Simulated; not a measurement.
We consider 1T (CdI2-type) PdTe2, described by r²SCAN+rVV10 (plane waves, PAW).

Settings: plane-wave cutoff 500 eV, 12×12×8 k mesh (along the axes of the cell as run), Fermi–Dirac smearing 0.05 eV, scalar-relativistic PAW data made under PBE.

Computed at the level's own relaxed cell.

Problem. What does this level give for the volume per atom, lattice constant a and lattice parameter c?

Solution. 
volume per atom: 24.45 Å³/atom
lattice constant a: 4.052 Å
lattice parameter c: 5.159 Å

The run finds no gap.

Spin–orbit coupling is not included.

Static lattice: no zero-point or thermal effects.

The program is a quantum-chemistry and plane-wave code.
